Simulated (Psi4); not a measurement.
**[C2H3O2]− (SMILES CC(=O)[O-]): B3LYP/6-31G (density fitting)**

Aim: a short trajectory of [C2H3O2]−. 

The calculation is run with Psi4 1.11.

### 1 The structure to begin with

[C2H3O2]− has 7 atoms, charge -1, and is taken as a singlet. SMILES: `CC(=O)[O-]`. Geometry: relaxed at PBE0-D4/def2-TZVPD. The run starts from this shape.

Bond lengths: C1–C2 1.551 Å, C2–O3 1.249 Å, C2–O4 1.249 Å, C1–H5 1.093 Å, C1–H6 1.093 Å, C1–H7 1.096 Å. Angles: C1–C2–O3 115.4°, C1–C2–O4 115.7°, O3–C2–O4 128.8°, C2–C1–H5 111.3°, C2–C1–H6 110.9°, C2–C1–H7 108.4°, H5–C1–H6 110.5°, H5–C1–H7 108.0°, H6–C1–H7 107.6°.

### 2 A short trajectory at B3LYP/6-31G (density fitting)

Input file c2h3o2.xyz:

```xyz
7
C2H3O2
C     -0.330920     0.543710    -0.162520
C      0.477780    -0.726730     0.207010
O      0.854490    -0.795460     1.396380
O      0.642140    -1.552770    -0.715750
H     -0.276320     0.751400    -1.234250
H      0.014860     1.407290     0.412090
H     -1.382010     0.372570     0.097040
```

Input file c2h3o2_ase.py:

```python
import numpy as np
from ase.calculators.psi4 import Psi4
from ase.io import read
from ase import units
from ase.md.velocitydistribution import MaxwellBoltzmannDistribution, Stationary
from ase.md.verlet import VelocityVerlet

a = read('c2h3o2.xyz')
calc = Psi4(atoms=a, method='b3lyp', basis='6-31G', memory='1600MB', num_threads=1, charge=-1, multiplicity=1, label='c2h3o2')
a.calc = calc

MaxwellBoltzmannDistribution(a, temperature_K=100.0, rng=np.random.default_rng(94))
Stationary(a)
dyn = VelocityVerlet(a, 0.5 * units.fs)
def show():
    ep, ek = a.get_potential_energy(), a.get_kinetic_energy()
    print(f'step {dyn.nsteps:3d}  Epot {ep:14.6f}  Ekin {ek:9.6f}  Etot {ep + ek:14.6f} eV  T {a.get_temperature():7.1f} K')
dyn.attach(show)
dyn.run(15)
```

Started as:

```sh
$ python c2h3o2_ase.py
```

c2h3o2.dat:

```text
[...]
  Running in c1 symmetry.
[...]
  Nuclear repulsion =  110.089463037147581
[...]
  Multiplicity = 1
[...]
  Nalpha       = 16
  Nbeta        = 16
[...]
    Number of basis functions: 42
[...]
   @DF-RKS iter   1:  -228.05911158199737   -3.74514e-01   2.20500e-02 ADIIS/DIIS
[...]
   @DF-RKS iter  11:  -228.42800944658336   -2.04636e-12   3.27605e-09 DIIS
[...]
    Orbital Energies [Eh]
    ---------------------
    Doubly Occupied:
       1A    -18.851182     2A    -18.850960     3A    -10.051480
       4A     -9.988783     5A     -0.783881     6A     -0.695774
       7A     -0.527584     8A     -0.284900     9A     -0.238510
      10A     -0.229601    11A     -0.187534    12A     -0.144575
      13A     -0.128819    14A     -0.004550    15A     -0.003474
      16A      0.010402
[...]
  @DF-RKS Final Energy:  -228.42800944658336
   => Energetics <=
    Nuclear Repulsion Energy =            110.0894630371475813
    One-Electron Energy =                -538.0222090692989241
    Two-Electron Energy =                 223.2929430516049081
    DFT Exchange-Correlation Energy =     -23.7882064660369252
    Empirical Dispersion Energy =           0.0000000000000000
    VV10 Nonlocal Energy =                  0.0000000000000000
    Total Energy =                       -228.4280094465833599
[...]
 Multipole Moments:
 ------------------------------------------------------------------------------------
     Multipole            Electronic (a.u.)      Nuclear  (a.u.)        Total (a.u.)
 ------------------------------------------------------------------------------------
 L = 1.  Multiply by 2.5417464519 to convert [e a0] to [Debye]
 Dipole X            :          1.9837149           -2.7185367           -0.7348218
 Dipole Y            :         -3.0601006            4.1819989            1.1218983
 Dipole Z            :          0.8477738           -1.1551866           -0.3074128
 Magnitude           :                                                    1.3759075
[...]
  -Total Gradient:
     Atom            X                  Y                   Z
    ------   -----------------  -----------------  -----------------
       1       -0.006156450264    -0.008678298577     0.004096812859
       2       -0.013647653322     0.021733176382    -0.001653685669
       3        0.003445821540    -0.006010516615     0.004989849122
       4        0.003833606962    -0.012352052159    -0.003734827954
       5       -0.002080507516     0.000641250346    -0.007330705770
       6       -0.001373380293     0.004365606059     0.005532035554
       7        0.015975839101     0.000340501629    -0.001918433066
[...]
```

Standard output:

```text
step   0  Epot   -6215.802440  Ekin  0.062200  Etot   -6215.740240 eV  T    68.7 K
step   1  Epot   -6215.804028  Ekin  0.063799  Etot   -6215.740229 eV  T    70.5 K
step   2  Epot   -6215.804812  Ekin  0.064638  Etot   -6215.740174 eV  T    71.4 K
step   3  Epot   -6215.805594  Ekin  0.065492  Etot   -6215.740102 eV  T    72.4 K
step   4  Epot   -6215.807440  Ekin  0.067398  Etot   -6215.740042 eV  T    74.5 K
step   5  Epot   -6215.811241  Ekin  0.071229  Etot   -6215.740012 eV  T    78.7 K
step   6  Epot   -6215.817393  Ekin  0.077371  Etot   -6215.740022 eV  T    85.5 K
step   7  Epot   -6215.825654  Ekin  0.085585  Etot   -6215.740069 eV  T    94.6 K
step   8  Epot   -6215.835170  Ekin  0.095027  Etot   -6215.740143 eV  T   105.0 K
step   9  Epot   -6215.844652  Ekin  0.104425  Etot   -6215.740227 eV  T   115.4 K
step  10  Epot   -6215.852629  Ekin  0.112326  Etot   -6215.740303 eV  T   124.1 K
step  11  Epot   -6215.857753  Ekin  0.117401  Etot   -6215.740352 eV  T   129.8 K
step  12  Epot   -6215.859111  Ekin  0.118755  Etot   -6215.740356 eV  T   131.2 K
step  13  Epot   -6215.856498  Ekin  0.116192  Etot   -6215.740306 eV  T   128.4 K
step  14  Epot   -6215.850565  Ekin  0.110360  Etot   -6215.740205 eV  T   122.0 K
step  15  Epot   -6215.842744  Ekin  0.102666  Etot   -6215.740077 eV  T   113.5 K
```

It took 64 s on 1 thread of Intel Xeon at 2.60GHz (Ice Lake), shared host; peak memory 0.66 GiB.

Step by step:

```
step  potential energy change (eV)  largest force (eV/Å)
   0                        0.0000                2.4350
   1                       -0.0016                2.4306
   2                       -0.0024                2.3883
   3                       -0.0032                2.3088
   4                       -0.0050                2.1939
   5                       -0.0088                2.0465
   6                       -0.0150                1.8701
   7                       -0.0232                1.6692
   8                       -0.0327                1.4488
   9                       -0.0422                1.2194
  10                       -0.0502                1.0178
  11                       -0.0553                0.7862
  12                       -0.0567                0.8141
  13                       -0.0541                0.9909
  14                       -0.0481                1.1629
  15                       -0.0403                1.3224
```

### 3 Summary of results

Level: B3LYP/6-31G (density fitting).

| quantity | value |
| --- | --- |
| potential energy of the last frame | -228.42801 Eh |

In words: The HOMO lies at positive energy, 0.28 eV, from the functional's self-interaction, a short basis or an electron that isn't bound; only total energies against the neutral tell.
